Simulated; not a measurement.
**Errors in the dipole moment**

6 molecules of light elements (H to F); the dipole moment in D, computed less measured. Shapes, held fixed at every level: PBE0-D4/def2-TZVP. No vibrational averaging. Dipoles are compared by magnitude; molecules under 1 D, whose direction can flip, are left out. Programs: an electronic-structure code. Measured values: NIST CCCBDB.

Levels: A = PBE-D4/def2-TZVPP; B = r2SCAN-D4/def2-TZVPP; C = B3LYP-D4/def2-TZVPP.

```csv
molecule,measured,A,B,C
HF (hydrogen fluoride),1.82,-0.02,+0.02,+0.03
H2CO (formaldehyde),2.33,-0.21,-0.10,-0.02
CH5N (methylamine),1.31,-0.06,-0.03,-0.01
C3H3NO (oxazole),1.50,+0.06,+0.07,+0.06
C3H4O2 (2-oxetanone),4.18,-0.19,-0.03,+0.05
C3H6O (acetone),2.88,-0.02,+0.09,+0.11
```

Sum up the errors.


```
               level           kind  mean error  mean absolute error  worst case
   PBE-D4/def2-TZVPP            GGA      -0.073                0.093        H2CO
r2SCAN-D4/def2-TZVPP       meta-GGA      +0.003                0.057        H2CO
 B3LYP-D4/def2-TZVPP  global hybrid      +0.037                0.047       C3H6O
```

On this set B3LYP-D4/def2-TZVPP has the smallest mean absolute error and PBE-D4/def2-TZVPP the largest. PBE-D4/def2-TZVPP is too low in 5 of 6; B3LYP-D4/def2-TZVPP is too high in 4 of 6. The smallest two are near a tie. The set is small.

Cost: 24 timed runs behind this (inputs of 2 to 10 atoms) took 0.2 s to 2.3 min of wall time each (median 2.6 s), on 2 to 4 threads of Arm Neoverse V1 (where recorded). Among them: PBE-D4/def2-TZVPP single point (6 runs), 0.2 to 2.9 s each; PBE0-D4/def2-TZVP vibrational analysis (6 runs), 1.2 s to 2.3 min each. Each time covers all that its run computed. Some hosts were shared, so the times are rough. The program was a development build.
